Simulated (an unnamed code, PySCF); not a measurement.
Species: C$_{2}$H$_{2}$N, charge 0, multiplicity 2. SMILES: [C-]#[N+][CH2]
Geometry: optimised at B3LYP-D3(BJ)/def2-TZVP (unnamed code).

Wanted: enthalpy of formation at 298 K, in kcal/mol. Terms: six Cartesian d functions in 6-31G* and its kin unless marked 5d; no dispersion term unless named; spin-orbit terms left out; frozen cores in correlated levels; open shells spin-unrestricted; non-relativistic. CBS(X,Y): correlation extrapolated as X^-3; Hartree-Fock from the larger set. [CCSD(T)-MP2]/basis is that difference in the basis named. First-principles rows: single points at B3LYP-D3(BJ) geometries (unnamed code), with unscaled harmonic terms from B3LYP/6-31G* at its own minima, enthalpies of formation by atomisation with measured atoms.

```json
[
 {"species": "[C-]#[N+][CH2]", "coefficient": "+1", "E at M06-2X/6-31G* (5d) (PySCF), Eh": "-131.99249", "E at B3LYP/def2-TZVPD (unnamed code), Eh": "-132.11275", "H(298 K) - E, kcal/mol": "22.29"},
 {"species": "C atom", "coefficient": "-2", "E at M06-2X/6-31G* (5d) (PySCF), Eh": "-37.82757", "E at B3LYP/def2-TZVPD (unnamed code), Eh": "-37.85953", "H(298 K) - E, kcal/mol": "-"},
 {"species": "H atom", "coefficient": "-2", "E at M06-2X/6-31G* (5d) (PySCF), Eh": "-0.49667", "E at B3LYP/def2-TZVPD (unnamed code), Eh": "-0.50215", "H(298 K) - E, kcal/mol": "-"},
 {"species": "N atom", "coefficient": "-1", "E at M06-2X/6-31G* (5d) (PySCF), Eh": "-54.56667", "E at B3LYP/def2-TZVPD (unnamed code), Eh": "-54.60405", "H(298 K) - E, kcal/mol": "-"}
]
```

The atoms take no thermal term, since their enthalpies of formation at 0 K are used: the result is the sum of coefficient times E, plus the molecule's thermal term, plus number times (enthalpy of formation minus H(298) - H(0)) over the atoms. Measured values of the atoms (G2/97 table in ASE), kcal/mol:

```
atom  number  enthalpy of formation of the gas at 0 K  H(298) - H(0) of the element's standard state
----  ------  ---------------------------------------  ---------------------------------------------
C          2                                   169.98                                           0.25
H          2                                    51.63                                           1.01
N          1                                   112.53                                           1.04
```

Coupled cluster (unnamed code) is a level with limits of its own, used here on species with T1 under 0.025 (0.045 for open shells) and stable references: RI-MP2/CBS(aug-cc-pVTZ,aug-cc-pVQZ)+[CCSD(T)-MP2]/aug-cc-pVTZ. Value to compare with, RI-MP2/CBS(aug-cc-pVTZ,aug-cc-pVQZ)+[CCSD(T)-MP2]/aug-cc-pVTZ (unnamed code): 88.8 kcal/mol. 1 Eh = 627.5095 kcal/mol.

**Question.** Compute it at each level from the table, and compare with RI-MP2/CBS(aug-cc-pVTZ,aug-cc-pVQZ)+[CCSD(T)-MP2]/aug-cc-pVTZ (unnamed code).

**Answer.** 
- M06-2X/6-31G* (5d): the sum of coefficient times E is -0.77734 Eh, or -487.79 kcal/mol; the thermal terms add 22.29; the atoms' measured terms add 552.19. Result: 86.7 kcal/mol. Its difference against RI-MP2/CBS(aug-cc-pVTZ,aug-cc-pVQZ)+[CCSD(T)-MP2]/aug-cc-pVTZ (unnamed code) is -2.1 kcal/mol.
- B3LYP/def2-TZVPD: the sum of coefficient times E is -0.78534 Eh, or -492.81 kcal/mol; the thermal terms add 22.29; the atoms' measured terms add 552.19. Result: 81.7 kcal/mol. Its difference against RI-MP2/CBS(aug-cc-pVTZ,aug-cc-pVQZ)+[CCSD(T)-MP2]/aug-cc-pVTZ (unnamed code) is -7.1 kcal/mol.
